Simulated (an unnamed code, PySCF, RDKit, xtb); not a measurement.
# Solving B2SiH4, step by step

Given the formula B2SiH4 and nothing else, which arrangement of the atoms is the most stable in the gas at 298.15 K, and what are its properties?

Plan: many cheap relaxations first (GFN2-xTB), then density-functional screening, relaxation at PBE0-D4/def2-TZVP, vibrations and a final energy. The numbers are computed, not measured.

8 further runs of the same task are left out: 8 set aside as unsound or not needed.

## (1) Possible bonding patterns

All bonding patterns within simple valence rules are listed by program: one Lewis structure each, at most two rings and one unusual centre or charged pair. O–O, O–halogen and N–halogen bonds and N–N–N chains are not drawn. That gives 15 candidates.

c077 B[Si]B; c090 BB=[SiH2]; c172 [B][SiH2]B (triplet); c181 B1[BH2-][SiH+]1; c244 B1B[SiH2]1; c249 B=[BH-][SiH2+]; c341 B=[Si+][BH3-]; c353 BB[SiH]; c380 [B+]=[BH-][SiH3]; c389 B=B[SiH3]; c447 B=[SiH]B; c562 [B][SiH2]B; c701 B[Si]B (triplet); c760 BB[SiH] (triplet); c947 [B+]1[BH2-][SiH2]1.

Candidates are built by distance geometry, with a force field where one applies, in up to four conformers (letters a to d). 16 starts with atoms placed at random are added, to find patterns that the rules miss.

## (2) First filter: tight binding

All 34 starts are relaxed the same way. One of them, c380a (enumerated, embedded by distance geometry and UFF), in full:

start.xyz

```xyz
7
c380a
B     -2.334637     0.463601     2.552492
B     -0.827501     1.003678     2.330603
Si     0.271655    -0.558764     1.957595
H     -0.576148     1.706593     3.224266
H      0.234609    -1.482248     3.106435
H      1.648313    -0.111237     1.729595
H     -0.246817    -1.224715     0.752365
```

Launch:

```bash
xtb start.xyz --gfn 2 --opt
```

The log of the run, shortened:

```text
* xtb version 6.7.1
[...]
          :  # basis functions                  22          :
[...]
          :  # electrons                        14          :
[...]
          :  Hamiltonian                  GFN2-xTB          :
[...]
          :  net charge                          0          :
          :  unpaired electrons                  0          :
[...]
   *** convergence criteria satisfied after 18 iterations ***
[...]
   *** GEOMETRY OPTIMIZATION CONVERGED AFTER 44 ITERATIONS ***
[...]
   *** convergence criteria satisfied after 3 iterations ***
[...]
         ::                     SUMMARY                     ::
         :::::::::::::::::::::::::::::::::::::::::::::::::::::
         :: total energy              -6.087210697615 Eh    ::
         :: gradient norm              0.000551971361 Eh/a0 ::
         :: HOMO-LUMO gap              0.128979418131 eV    ::
         ::.................................................::
         :: SCC energy                -6.164137592980 Eh    ::
         :: -> isotropic ES            0.026674383377 Eh    ::
         :: -> anisotropic ES          0.002118580937 Eh    ::
         :: -> anisotropic XC         -0.003609311242 Eh    ::
         :: -> dispersion             -0.003545683342 Eh    ::
         :: repulsion energy           0.076926895366 Eh    ::
         :: add. restraining           0.000000000000 Eh    ::
         :: total charge              -0.000000000000 e     ::
         :::::::::::::::::::::::::::::::::::::::::::::::::::::
[...]
         7        1.8475           -0.3258896              -8.8679 (HOMO)
         8        0.1525           -0.3211497              -8.7389 (LUMO)
[...]
     #   Z          covCN         q      C6AA      α(0)
     1   5          1.924     0.047    42.605    13.736
     2   5          1.922     0.127    39.943    13.301
     3  14          3.685     0.371   100.482    19.203
     4   1          0.943    -0.094     5.358     3.619
     5   1          0.914    -0.151     7.725     4.347
     6   1          0.913    -0.150     7.707     4.342
     7   1          0.913    -0.150     7.707     4.342
[...]
     #   Z sym  total        # sym  WBO       # sym  WBO       # sym  WBO
 ---------------------------------------------------------------------------
     1   5      2.920 --     2      1.796     3      0.996
     2   5      2.852 --     1      1.796     4      0.986
     3  14      3.695 --     1      0.996     6      0.886     5      0.885
                             7      0.872
     4   1      0.991 --     2      0.986
     5   1      0.973 --     3      0.885
     6   1      0.973 --     3      0.886
     7   1      0.973 --     3      0.872
 ---------------------------------------------------------------------------
[...]
molecular dipole:
                 x           y           z       tot (Debye)
 q only:       -0.295       0.564       0.264
   full:       -0.309       0.560       0.248       1.744
molecular quadrupole (traceless):
[...]
          | TOTAL ENERGY               -6.087210697615 Eh   |
          | GRADIENT NORM               0.000551971361 Eh/α |
          | HOMO-LUMO GAP               0.128979418131 eV   |
           -------------------------------------------------
[...]
```

## (3) The minima found

34 of the 34 relaxations converged; 20 ended on a minimum already found. 14 distinct structures remain:

```tsv
label	start	SMILES after	spin	energy (kcal/mol)	note
c077a	drawn	B[Si]B	singlet	0.0	
c151	random and drawn	B1B[SiH2]1	singlet	14.7	
c947a	drawn	BB=[SiH2]	singlet	17.5	bonds changed
c181a	drawn and random	BB[SiH]	singlet	17.8	bonds changed
c701b	drawn	B[Si]B	triplet	18.7	
c634	random	[BH2][BH2][Si] ‡	singlet	21.1	
c172a	drawn	BB=[SiH2]	triplet	37.1	bonds changed
c760a	drawn	BB[SiH]	triplet	41.4	
c389a	drawn	B=B[SiH3]	singlet	45.7	
c051	random	[Si][B]12[H][BH2]1[H]2 ‡	singlet	63.0	H-bridged
c036	random	[BH][B][SiH].[H][H] ‡	singlet	68.0	fell apart
c536	random	[B][SiH2]B	singlet	87.4	
c341a	drawn	[BH3].[B][SiH] ‡	singlet	89.8	H-bridged
c562a	drawn	[B][SiH2]B	singlet	89.8
```

‡ marks the bonded skeleton alone, with all bonds drawn single: no Lewis structure was assigned that passes a check against the bond lengths.

GFN2-xTB has no spin polarisation, so it can't rank spin states and is rough for open shells.

## (4) Second filter: single points

A choice of the minima (the low ones first, few conformers of a pattern, up to a cap) and the lowest that fell apart get a single point at r2SCAN-D4/def2-SVP on the tight-binding geometry, and one at HF/STO-3G for comparison. The lowest singlets are also tried as triplets at the same geometry (label ending in t). The first, c077a:

input.yaml

```yaml
crystal:
  periodic: [false, false, false]
  atoms:
    - {symbol: B, position_ang: [-0.948155, -0.563528, 3.878352]}
    - {symbol: B, position_ang: [0.407321, 0.533134, 0.579049]}
    - {symbol: Si, position_ang: [-0.273511, -0.016010, 2.227143]}
    - {symbol: H, position_ang: [-2.027861, -0.250189, 4.231822]}
    - {symbol: H, position_ang: [-0.309504, -1.235369, 4.606290]}
    - {symbol: H, position_ang: [-0.227243, 1.206653, -0.150720]}
    - {symbol: H, position_ang: [1.488409, 0.219230, 0.230093]}
basis:
  gaussian:
    orbitals: def2-SVP
hamiltonian:
  xc: r2scan
  dispersion: d4
scf:
  lower_state_search: off
```

Launch:

```bash
dft run input.yaml --threads 2 --pin off --max-ram 4350MiB --events-out events.jsonl --progress --plain --runs-dir runs
```

The log of the run, shortened:

```text
Warning: RAYON_NUM_THREADS=2 ignored (pool sized by the plan → 2); use --threads N
Functional definition: r2SCAN
  name "r2SCAN"
[...]
736 factors; their error is unknown
[...]
mean field -9286.55147546 eV, -341.2744720724 hartree, gradient 2.3e-6 eV, S^2 0.000000; 0 other end points of the search recorded, 0 dependent functions left out
reference -9286.55148501 eV, -341.2744724235 hartree; 14, 14 occupied and 52, 52 virtual orbitals, 736 factors
Total energy: -9286.57670955 eV, -341.2753994082 hartree
Checks for a lower state left out: stability, starts, cluster_reference, orbital_swaps, neighbouring_geometries, increment
```

Run time: 0.88 s. Hardware: 2 threads of Arm Neoverse V1, shared host.

Relative energies in kcal/mol, each column from its lowest structure that stays in one piece:

```tsv
label	SMILES	spin	GFN2-xTB	HF/STO-3G	r2SCAN-D4/def2-SVP
c151	B1B[SiH2]1	singlet	14.7	20.5	0.0
c077a	B[Si]B	singlet	0.0	5.0	9.3
c947a	BB=[SiH2]	singlet	17.5	21.2	14.5
c701b	B[Si]B	triplet	18.7	4.8	16.7
c172a	BB=[SiH2]	triplet	37.1	15.0	23.2
c634	[BH2][BH2][Si] ‡	singlet	21.1	0.0	24.1
c760a	BB[SiH]	triplet	41.4	7.8	27.3
c181a	BB[SiH]	singlet	17.8	38.3	30.5
c151t	B1B[SiH2]1	triplet	–	–	64.4
c036	[BH][B][SiH].[H][H] ‡	singlet	68.0	141.1	70.6
```

‡ marks the bonded skeleton alone, with all bonds drawn single: no Lewis structure was assigned that passes a check against the bond lengths.

## (5) Refinement at PBE0-D4/def2-TZVP

4 candidates are relaxed at PBE0-D4/def2-TZVP (chosen among the lowest in one piece, with other spins of them). The first, c151:

input.yaml

```yaml
crystal:
  periodic: [false, false, false]
  atoms:
    - {symbol: B, position_ang: [0.440427, 0.921284, 0.368728]}
    - {symbol: B, position_ang: [-0.737407, 0.555144, -0.452205]}
    - {symbol: Si, position_ang: [0.083681, -1.033066, 0.415173]}
    - {symbol: H, position_ang: [-1.672591, 0.377884, -1.124022]}
    - {symbol: H, position_ang: [1.347794, 1.317210, 0.983377]}
    - {symbol: H, position_ang: [-0.678558, -2.245698, 0.038687]}
    - {symbol: H, position_ang: [1.093333, -1.691249, 1.276091]}
basis:
  gaussian: {orbitals: def2-TZVP}
scf: {lower_state_search: "off"}
hamiltonian: {xc: pbe0, dispersion: d4}
relax: {f_tol: 0.003}
```

Launch:

```bash
dft run input.yaml --threads 2 --pin off --max-ram 4350MiB --events-out events.jsonl --progress --plain --runs-dir runs
```

The log of the run, shortened:

```text
Warning: RAYON_NUM_THREADS=2 ignored (pool sized by the plan → 2); use --threads N
[...]
Functional definition: PBE0
  name "PBE0"
[...]
782 factors; their error is unknown
[...]
mean field -9287.57000152 eV, -341.3119022148 hartree, gradient 1.9e-6 eV, S^2 0.000000; 0 other end points of the search recorded, 0 dependent functions left out
[...]
reference -9287.57003339 eV, -341.3119033860 hartree; 14, 14 occupied and 109, 109 virtual orbitals, 782 factors
relax step   1: F+E_penalty+E_count = -9287.66449811 eV  Δ(F+E_penalty+E_count) = +0.000e0 eV  max|allowed force component| = 1.245e0 eV/Å  Δτ_max = 0.0000 Å  (16 SCF iters, accepted)
[...]
relax step   5: F+E_penalty+E_count = -9287.82876179 eV  Δ(F+E_penalty+E_count) = -1.755e-4 eV  max|allowed force component| = 2.399e-2 eV/Å  Δτ_max = 0.0041 Å  (21 SCF iters, accepted)
[...]
relax step   6: F+E_penalty+E_count = -9287.82879143 eV  Δ(F+E_penalty+E_count) = -2.963e-5 eV  max|allowed force component| = 2.678e-4 eV/Å  Δτ_max = 0.0010 Å  (13 SCF iters, accepted)
Total energy: -9287.82882331 eV, -341.3214137403 hartree
Atom 0 at     0.434192     0.961636     0.357406 Å, force    -0.000139    -0.000193     0.000175 eV/Å
Atom 1 at    -0.741279     0.595492    -0.462020 Å, force     0.000009     0.000179    -0.000268 eV/Å
Atom 2 at     0.084156    -1.032953     0.415466 Å, force     0.000172    -0.000079     0.000134 eV/Å
Atom 3 at    -1.666053     0.225511    -1.094435 Å, force     0.000071     0.000084     0.000111 eV/Å
Atom 4 at     1.379634     1.174028     1.030505 Å, force    -0.000083     0.000099    -0.000148 eV/Å
Atom 5 at    -0.765633    -2.160106    -0.040019 Å, force    -0.000022    -0.000001     0.000024 eV/Å
Atom 6 at     1.151662    -1.562099     1.298926 Å, force    -0.000007    -0.000088    -0.000028 eV/Å
Dipole moment:     0.043158    -0.328128     0.084806 e Å
Checks for a lower state left out: stability, starts, cluster_reference, orbital_swaps, neighbouring_geometries, increment
```

Wall time 6.9 s (2 threads of Arm Neoverse V1, shared host).

Energy change by step (eV): 0.0000, -0.1297, -0.1604, -0.1641, -0.1643, -0.1643.

After the run. Bond lengths: B1–B2 1.479 Å, B1–Si3 2.026 Å, B2–Si3 2.026 Å, B2–H4 1.180 Å, B1–H5 1.180 Å, Si3–H6 1.483 Å, Si3–H7 1.483 Å. Some angles: B1–B2–Si3 68.6°, B2–B1–Si3 68.6°, B1–Si3–B2 42.8°, B1–B2–H4 176.0°, Si3–B2–H4 107.4°, B2–B1–H5 176.0°, Si3–B1–H5 107.4°, B1–Si3–H6 147.0°, B1–Si3–H7 104.1°, B2–Si3–H6 104.1°.

## (6) After refinement

```tsv
label	spin	r2SCAN-D4/def2-SVP (kcal/mol)	PBE0-D4/def2-TZVP, relaxed (kcal/mol)	time
c151	singlet	0.0	0.0	6.9 s
c077a	singlet	9.3	7.4	24 s
c947a	singlet	14.5	17.2	5.7 s
c701b	triplet	16.7	21.1	13 s
```

c151: Bond lengths: B1–B2 1.479 Å, B1–Si3 2.026 Å, B2–Si3 2.026 Å, B2–H4 1.180 Å, B1–H5 1.180 Å, Si3–H6 1.483 Å, Si3–H7 1.483 Å. Some angles: B1–B2–Si3 68.6°, B2–B1–Si3 68.6°, B1–Si3–B2 42.8°, B1–B2–H4 176.0°, Si3–B2–H4 107.4°, B2–B1–H5 176.0°, Si3–B1–H5 107.4°, B1–Si3–H6 147.0°, B1–Si3–H7 104.1°, B2–Si3–H6 104.1°.

c077a: Bond lengths: B1–Si3 1.920 Å, B2–Si3 1.920 Å, B1–H4 1.198 Å, B1–H5 1.198 Å, B2–H6 1.198 Å, B2–H7 1.198 Å. Angles: B1–Si3–B2 83.3°, Si3–B1–H4 120.6°, Si3–B1–H5 120.6°, Si3–B2–H6 120.6°, Si3–B2–H7 120.6°, H4–B1–H5 118.5°, H6–B2–H7 118.5°.

c947a: Bond lengths: B1–B2 1.579 Å, B1–Si3 1.846 Å, B2–H4 1.200 Å, B2–H5 1.199 Å, Si3–H6 1.479 Å, Si3–H7 1.479 Å. Angles: B2–B1–Si3 179.9°, B1–B2–H4 121.2°, B1–B2–H5 121.3°, B1–Si3–H6 122.4°, B1–Si3–H7 122.4°, H4–B2–H5 117.5°, H6–Si3–H7 115.2°.

c701b: Bond lengths: B1–Si3 1.911 Å, B2–Si3 1.911 Å, B1–H4 1.194 Å, B1–H5 1.194 Å, B2–H6 1.194 Å, B2–H7 1.194 Å. Angles: B1–Si3–B2 180.0°, Si3–B1–H4 118.9°, Si3–B1–H5 118.9°, Si3–B2–H6 118.9°, Si3–B2–H7 118.9°, H4–B1–H5 122.1°, H6–B2–H7 122.1°.

## (7) Harmonic analysis of the finalists

The lowest few in one piece go on as finalists (c701b drops out). Harmonic vibrations at PBE0-D4/def2-TZVP test each finalist and give the zero-point energy and the thermal terms. The first, c151:

input.yaml

```yaml
crystal:
  periodic: [false, false, false]
  atoms:
    - {symbol: B, position_ang: [0.434192, 0.961636, 0.357406]}
    - {symbol: B, position_ang: [-0.741279, 0.595492, -0.462020]}
    - {symbol: Si, position_ang: [0.084156, -1.032953, 0.415466]}
    - {symbol: H, position_ang: [-1.666053, 0.225511, -1.094435]}
    - {symbol: H, position_ang: [1.379634, 1.174028, 1.030505]}
    - {symbol: H, position_ang: [-0.765633, -2.160106, -0.040019]}
    - {symbol: H, position_ang: [1.151662, -1.562099, 1.298926]}
basis:
  gaussian:
    orbitals: def2-TZVP
total_charge: 0
hamiltonian:
  xc: pbe0
  dispersion: d4
scf:
  lower_state_search: "off"
phonons: {}
```

Launch:

```bash
dft run input.yaml --threads 2 --pin off --max-ram 4350MiB --events-out events.jsonl --progress --plain --runs-dir runs
```

The log of the run, shortened:

```text
Warning: RAYON_NUM_THREADS=2 ignored (pool sized by the plan → 2); use --threads N
[... 2 set-up lines as earlier in the session ...]
[...]
782 factors; their error is unknown
[...]
mean field -9287.73373290 eV, -341.3179192319 hartree, gradient 9.6e-7 eV, S^2 0.000000; 0 other end points of the search recorded, 0 dependent functions left out
[...]
reference -9287.73376478 eV, -341.3179204038 hartree; 14, 14 occupied and 109, 109 virtual orbitals, 782 factors
[...]
782 factors; their error is unknown
mean field -9287.73360430 eV, -341.3179145060 hartree, gradient 5.1e-7 eV, S^2 0.000000; 0 other end points of the search recorded, 0 dependent functions left out
[...]
reference -9287.73363619 eV, -341.3179156780 hartree; 14, 14 occupied and 109, 109 virtual orbitals, 782 factors
[...]
782 factors; their error is unknown
[...]
Total energy: -9287.82882331 eV, -341.3214137403 hartree
Atom 0 at     0.434192     0.961636     0.357406 Å, force    -0.000148    -0.000197     0.000166 eV/Å
Atom 1 at    -0.741279     0.595492    -0.462020 Å, force     0.000009     0.000173    -0.000266 eV/Å
Atom 2 at     0.084156    -1.032953     0.415466 Å, force     0.000165    -0.000071     0.000129 eV/Å
Atom 3 at    -1.666053     0.225511    -1.094435 Å, force     0.000079     0.000088     0.000116 eV/Å
Atom 4 at     1.379634     1.174028     1.030505 Å, force    -0.000081     0.000100    -0.000146 eV/Å
Atom 5 at    -0.765633    -2.160106    -0.040019 Å, force    -0.000023    -0.000001     0.000024 eV/Å
Atom 6 at     1.151662    -1.562099     1.298926 Å, force    -0.000001    -0.000092    -0.000023 eV/Å
Dipole moment:     0.043157    -0.328128     0.084806 e Å
Vibrations: 143.21 207.97 496.31 503.58 567.55 633.51 649.61 707.53 810.16 944.06 1325.28 2230.75 2249.27 2764.49 2803.52 cm⁻¹, zero-point energy 1.056147 eV
Checks for a lower state left out: stability, starts, cluster_reference, orbital_swaps, neighbouring_geometries, increment
```

Run time: 47 s. Hardware: 2 threads of Arm Neoverse V1, shared host.

## (8) Zero-point energy and free-energy terms

At 298.15 K and 1 atm, ideal gas, rigid rotor and harmonic oscillator:

```tsv
label	SMILES	spin	point group	lowest mode (cm⁻¹)	zero-point (kcal/mol)	G − E (kcal/mol)
c151	B1B[SiH2]1	singlet	C2v	143	24.4	8.1
c077a	B[Si]B	singlet	C2v	132	24.8	8.2
c947a	BB=[SiH2]	singlet	C2v	148	23.8	7.4
```

## (9) Last filter: a higher level

Single points at CCSD(T)/def2-TZVPP on the refined geometries decide the order.

c151, CCSD(T)/def2-TZVPP:

Changes to input.yaml since step 7:

```diff
@@ -12,9 +12,7 @@
   gaussian:
-    orbitals: def2-TZVP
-total_charge: 0
-hamiltonian:
-  xc: pbe0
-  dispersion: d4
-scf:
-  lower_state_search: "off"
-phonons: {}
+    orbitals: def2-TZVPP
+magnetization:
+  spin_polarized: false
+correlation:
+  method: ccsd_t
+  frozen_orbitals: {B: 1, H: 0, Si: 5}
```

Launch:

```bash
dft run input.yaml --threads 2 --pin off --max-ram 4350MiB --events-out events.jsonl --progress --plain --runs-dir runs
```

The log of the run, shortened:

```text
Warning: RAYON_NUM_THREADS=2 ignored (pool sized by the plan → 2); use --threads N
Functional definition: HF
  name "HF"
[...]
921 factors; integrals over basis functions are off by at most 9.8e-4 eV
[...]
mean field -9266.36797431 eV, -340.5327420859 hartree, gradient 5.0e-6 eV, S^2 0.000000; 0 other end points of the search recorded, 0 dependent functions left out
7 core orbitals not correlated: weight in the atoms' cores, before any rotation towards them, 1.000 or more for the frozen orbitals, at most 0.000 for the correlated occupied ones
reference -9266.36797431 eV, -340.5327420859 hartree; 7, 7 occupied and 146, 146 virtual orbitals, 921 factors
second order -9.13716852 eV of doubles, -0.00000000 eV of singles
cycle   1  -9.69818304 eV  change   -5.6e-1 eV  update   8.3e-2
[...]
cycle  10  -10.07843674 eV  change    3.4e-6 eV  update   5.1e-6
perturbative correction -0.55138757 eV, -0.0202631195 hartree
Total energy: -9276.99779862 eV, -340.9233809243 hartree
```

It took 13 s on 2 threads of Arm Neoverse V1, shared host; peak memory 1.1 GiB.

## (10) c077a at CCSD(T)/def2-TZVPP

input.yaml

```yaml
crystal:
  periodic: [false, false, false]
  atoms:
    - {symbol: B, position_ang: [-0.746910, -0.418694, 3.342185]}
    - {symbol: B, position_ang: [0.180398, 0.331205, 1.085720]}
    - {symbol: Si, position_ang: [-0.827930, -1.219584, 1.599393]}
    - {symbol: H, position_ang: [-1.625381, 0.300378, 3.724500]}
    - {symbol: H, position_ang: [0.126411, -0.711942, 4.107889]}
    - {symbol: H, position_ang: [-0.374840, 1.311765, 0.679219]}
    - {symbol: H, position_ang: [1.377707, 0.300793, 1.063124]}
basis:
  gaussian:
    orbitals: def2-TZVPP
correlation:
  method: ccsd_t
  frozen_orbitals: {B: 1, H: 0, Si: 5}
```

Launch:

```bash
dft run input.yaml --threads 2 --pin off --max-ram 4350MiB --events-out events.jsonl --progress --plain --runs-dir runs
```

The log of the run, shortened:

```text
Warning: RAYON_NUM_THREADS=2 ignored (pool sized by the plan → 2); use --threads N
[... 2 set-up lines as earlier in the session ...]
[...]
930 factors; integrals over basis functions are off by at most 1.1e-3 eV
[...]
mean field -9266.52786050 eV, -340.5386177951 hartree, gradient 2.2e-6 eV, S^2 0.000000; 1 other end points of the search recorded, 0 dependent functions left out
7 core orbitals not correlated: weight in the atoms' cores, before any rotation towards them, 1.000 or more for the frozen orbitals, at most 0.000 for the correlated occupied ones
reference -9266.52786050 eV, -340.5386177951 hartree; 7, 7 occupied and 146, 146 virtual orbitals, 930 factors
second order -8.46198979 eV of doubles, -0.00000000 eV of singles
cycle   1  -9.29639630 eV  change   -8.3e-1 eV  update   9.5e-2
[...]
cycle  11  -9.72686268 eV  change   -8.9e-6 eV  update   1.1e-5
perturbative correction -0.43906956 eV, -0.0161355087 hartree
Total energy: -9276.69379274 eV, -340.9122089142 hartree
```

Run time: 13 s. Hardware: 2 threads of Arm Neoverse V1, shared host; peak memory 1.1 GiB.

For c947a the log finds that unrestricted Hartree-Fock orbitals lie lower, a sign to watch the closed-shell reference there.

## (11) Putting it together

Energies in kcal/mol from c151; G adds the thermal terms to the CCSD(T)/def2-TZVPP energy. The columns left of the relaxed level are at the tight-binding geometries.

```tsv
label	SMILES	spin	GFN2-xTB	HF/STO-3G	r2SCAN-D4/def2-SVP	PBE0-D4/def2-TZVP	HF/def2-TZVPP	MP2/def2-TZVPP	CCSD(T)/def2-TZVPP	G	share at equilibrium	T1
c151	B1B[SiH2]1	singlet	0.0	0.0	0.0	0.0	0.0	0.0	0.0	0.0	100.0 %	0.014
c077a	B[Si]B	singlet	-14.7	-15.4	9.3	7.4	-3.7	11.9	7.0	7.1	< 0.1 %	0.026
c947a	BB=[SiH2]	singlet	2.8	0.8	14.5	17.2	2.8	21.4	15.7	15.1	< 0.1 %	0.020
```

Lowest found: c151, `B1B[SiH2]1`, a singlet of point group C2v. Bond lengths: B1–B2 1.479 Å, B1–Si3 2.026 Å, B2–Si3 2.026 Å, B2–H4 1.180 Å, B1–H5 1.180 Å, Si3–H6 1.483 Å, Si3–H7 1.483 Å. Some angles: B1–B2–Si3 68.6°, B2–B1–Si3 68.6°, B1–Si3–B2 42.8°, B1–B2–H4 176.0°, Si3–B2–H4 107.4°, B2–B1–H5 176.0°, Si3–B1–H5 107.4°, B1–Si3–H6 147.0°, B1–Si3–H7 104.1°, B2–Si3–H6 104.1°.

```xyz
7

B     0.4342    0.9616    0.3574
B    -0.7413    0.5955   -0.4620
Si    0.0842   -1.0330    0.4155
H    -1.6661    0.2255   -1.0944
H     1.3796    1.1740    1.0305
H    -0.7656   -2.1601   -0.0400
H     1.1517   -1.5621    1.2989
```

(Continued in part 2 of 2.)
